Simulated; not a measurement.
Basis-set series for C3H4FN (`CC(F)=C=N`). Total charge 0; spin multiplicity 1. The structure was optimised at the PBE0-D4/def2-TZVP level. It is one conformer, not always the lowest.

| functional | basis | functions | energy (Eh) | HOMO (eV) | LUMO (eV) |
| --- | --- | --- | --- | --- | --- |
| PBE0-D4 | def2-SVP | 90 | -270.75322 | -6.31 | -0.70 |
| PBE0-D4 | def2-QZVPP | 405 | -271.08295 | -6.51 | -0.96 |
| ωB97M-V | def2-SVP | 90 | -270.94428 | -8.47 | 1.70 |
| ωB97M-V | def2-QZVPP | 405 | -271.28432 | -8.71 | 1.31 |

**Question.** Give the rows for def2-TZVPP. (An estimate is asked.)

**Answer.** Computed: 
```json
{"functional": "PBE0-D4", "basis": "def2-TZVPP", "functions": "211", "energy (Eh)": "-271.06844", "HOMO (eV)": "-6.48", "LUMO (eV)": "-0.89"}
{"functional": "ωB97M-V", "basis": "def2-TZVPP", "functions": "211", "energy (Eh)": "-271.27059", "HOMO (eV)": "-8.67", "LUMO (eV)": "1.42"}
```

Positive LUMOs are unbound and depend on the basis.

Wall times of runs on this molecule (9 atoms): PBE0-D4/def2-SVP single point, 1.2 s; PBE0-D4/def2-TZVP vibrational analysis, 2.3 min. They ran on 2 threads of Arm Neoverse V2. The hosts were shared, and the program was a development build.
